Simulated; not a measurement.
**A reaction path, image by image**

C2H4OS, closed shell, from C₂H₄OS ([CH3][C]([O])[SH]) to C₂H₄OS (C=C(O)S); PBE0-D4/def2-SVP. Settings:

```yaml
hamiltonian: {xc: pbe0, dispersion: d4}
neb:
  images: 5
  climbing: true
  max_iterations: 40
  initial_path: idpp
```

First end:

H1  (-1.124, -0.124, -1.386)
C2  (-0.388, -0.403, -0.633)
C3  (-0.094, 0.794, 0.226)
S4  (1.096, 0.567, 1.544)
O5  (-0.601, 1.868, 0.082)
H6  (-0.776, -1.221, -0.022)
H7  (0.525, -0.751, -1.120)
H8  (1.362, -0.728, 1.309)
(Å)

Second end:

```
8
angstrom
H -0.8002 1.2969 -1.3815
C -0.0095 -0.8258 -0.4888
C -0.0454 0.3727 0.0900
S 0.4875 0.7734 1.7171
O -0.5069 1.5047 -0.4883
H 0.3714 -1.6939 0.0266
H -0.3677 -0.9554 -1.5040
H 0.8707 -0.4724 2.0288
```

The ends were relaxed with PBE0-D4 in triple zeta, so they are not quite minima here (largest force components 0.23 and 0.65 eV/Å).

Energies along the converged band: It took 14 iterations. Path lengths are measured after rigid turns and shifts between images are taken out.
| image | path length (Å) | energy (eV) |
| --- | --- | --- |
| 0 | 0.00 | 0.000 |
| 1 | 0.63 | 0.014 |
| 2 | 1.26 | 0.677 |
| 3 (climbing) | 1.89 | 2.912 |
| 4 | 2.44 | 1.568 |
| 5 | 3.00 | 0.989 |
| 6 | 3.56 | 0.935 |
Energies count from the first end.

The images between the ends:
Image 1:
```xyz
8
angstrom
H -1.2570 -0.1835 -1.2349
C -0.3604 -0.4262 -0.6502
C -0.0424 0.7943 0.1753
S 0.9581 0.5997 1.6567
O -0.4123 1.8947 -0.1210
H -0.5219 -1.3336 -0.0530
H 0.4658 -0.6144 -1.3543
H 1.1701 -0.7308 1.5812
```

Image 2:
```xyz
8
angstrom
H -1.1201 0.1451 -1.1270
C -0.3420 -0.5194 -0.6630
C 0.0121 0.6751 0.1636
S 0.7599 0.6964 1.7647
O -0.3561 1.7319 -0.2909
H -0.5346 -1.4916 -0.1650
H 0.3660 -0.6679 -1.4888
H 1.2147 -0.5695 1.8064
```

Image 3:
```xyz
8
angstrom
H -0.9217 0.6121 -1.1160
C -0.2852 -0.6459 -0.5959
C -0.0210 0.5281 0.1615
S 0.6240 0.7457 1.7589
O -0.4227 1.5645 -0.4719
H -0.4451 -1.6171 -0.1169
H 0.3403 -0.6885 -1.4991
H 1.1314 -0.4988 1.8792
```

Image 4:
```xyz
8
angstrom
H -0.8718 0.9719 -1.2385
C -0.1150 -0.7616 -0.5025
C -0.0456 0.4215 0.1478
S 0.4390 0.7534 1.7955
O -0.3849 1.5039 -0.5728
H -0.2788 -1.7192 -0.0293
H 0.2042 -0.7305 -1.5486
H 1.0529 -0.4393 1.9482
```

Image 5:
```xyz
8
angstrom
H -0.7759 1.2372 -1.3740
C -0.0291 -0.8276 -0.4881
C -0.0559 0.3762 0.1021
S 0.2494 0.7286 1.8045
O -0.3295 1.5154 -0.5642
H 0.0082 -1.7608 0.0680
H -0.0187 -0.8689 -1.5802
H 0.9515 -0.3999 2.0317
```

The band counts as converged below 0.05 eV/Å. Hardware: 2 CPU threads of an Arm Neoverse N1, shared host. Wall time about 4.1 min.
